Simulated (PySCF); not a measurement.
# Nuclear repulsion and electron count by hand

System: CHCl3, triplet, at the geometry of the source list (a higher spin typed on purpose: for a closed-shell molecule this is an excited state). Level: CCSD(T)/STO-3G (PySCF). Sums are taken with unrounded values, so a last digit can differ.

Coordinates (Å):

```
atom         x         y         z
----  --------  --------  --------
Cl1   -0.80000   1.48110  -0.43510
C2     0.00290   0.00110   0.11580
Cl3   -0.90250  -1.42970  -0.40560
Cl4    1.66890  -0.06370  -0.48340
H5     0.03060   0.01120   1.20840
```

**Question.** Work out the nuclear repulsion energy and the numbers of alpha and beta electrons.

**Answer.** In atomic units each pair adds Z_i Z_j / r_ij, with r in bohr (1 bohr = 0.529177 Å).
| pair | r (Å) | r (bohr) | Z_i Z_j | term (Eh) |
|---|---|---|---|---|
| Cl1-C2 | 1.7716 | 3.3478 | 102 | 30.4675 |
| Cl1-Cl3 | 2.9128 | 5.5043 | 289 | 52.5043 |
| Cl1-Cl4 | 2.9128 | 5.5043 | 289 | 52.5041 |
| Cl1-H5 | 2.3562 | 4.4525 | 17 | 3.8180 |
| C2-Cl3 | 1.7717 | 3.3480 | 102 | 30.4663 |
| C2-Cl4 | 1.7717 | 3.3480 | 102 | 30.4663 |
| C2-H5 | 1.0930 | 2.0655 | 6 | 2.9049 |
| Cl3-Cl4 | 2.9127 | 5.5043 | 289 | 52.5044 |
| Cl3-H5 | 2.3562 | 4.4526 | 17 | 3.8180 |
| Cl4-H5 | 2.3562 | 4.4526 | 17 | 3.8180 |
The sum is 263.2719 Eh; PySCF gives 263.2719 Eh. The atomic numbers add up to 58, so at charge +0 there are 58 electrons; multiplicity 3 means 2 unpaired, so 30 alpha and 28 beta.
